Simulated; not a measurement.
Breaking the C1–C2 bond in C2H4O (SMILES CC=O) (multiplicity 1 held, fragments rigid). Energies count from the point at 1.500 Å.
Geometry at that point (charge 0, multiplicity 1):
| atom | x (Å) | y (Å) | z (Å) |
|---|---|---|---|
| C | -1.1504 | 0.2077 | -0.1133 |
| C | 0.3187 | 0.2754 | 0.1841 |
| O | 1.1109 | -0.5935 | -0.0708 |
| H | -1.4303 | 1.0464 | -0.7576 |
| H | -1.7156 | 0.3246 | 0.8160 |
| H | -1.4068 | -0.7352 | -0.5923 |
| H | 0.6557 | 1.2136 | 0.6755 |

Signs of static correlation in cc-pVTZ, with CASSCF(2,2), from runs.

```
R (Å)  T1 of restricted CCSD  ⟨S²⟩ of UHF  largest double amplitude of restricted CCSD  weight of the CASSCF reference in MRCISD  CASSCF natural occupations
-----  ---------------------  -----------  -------------------------------------------  ----------------------------------------  --------------------------
1.200                  0.015        0.000                                        0.076                                     0.885                   2.00 0.00
1.350                  0.014        0.000                                        0.084                                     0.884                   1.99 0.01
1.500                  0.014        0.000                                        0.086                                     0.883                   1.99 0.01
1.650                  0.015        0.000                                        0.086                                     0.882                   1.98 0.02
1.800                  0.015        0.000                                        0.086                                     0.881                   1.96 0.04
2.026                  0.018        0.000                                        0.085                                     0.880                   1.92 0.08
2.251                  0.020        0.466                                        0.120                                     0.879                   1.86 0.14
2.626                  0.024   (withheld)                                   (withheld)                                     0.879                   1.70 0.30
3.001                  0.027        0.965                                        0.342                                     0.879                   1.50 0.50
3.451                  0.030        1.008                                        0.455                                     0.879                   1.29 0.71
4.051                  0.033        1.022                                        0.568                                     0.879                   1.13 0.87
4.801                  0.032        1.025                                        0.649                                     0.879                   1.04 0.96
```

Task: What belongs in the gaps?

Result: 
- 2.626, ⟨S²⟩ of UHF: 0.848
- 2.626, largest double amplitude of restricted CCSD: 0.236

Doubts at one or more of the structures used: a restricted determinant that unrestricted orbitals would lower (R-CCSD(T)/cc-pVTZ); other coupled-cluster roots lie near (R-CCSD(T)/cc-pVTZ); a spin-contaminated determinant (U-CCSD(T)/cc-pVTZ); T1 above 0.05 (U-CCSD(T)/cc-pVTZ); the program's own flag: large difference (U-CCSD(T)/cc-pVTZ).
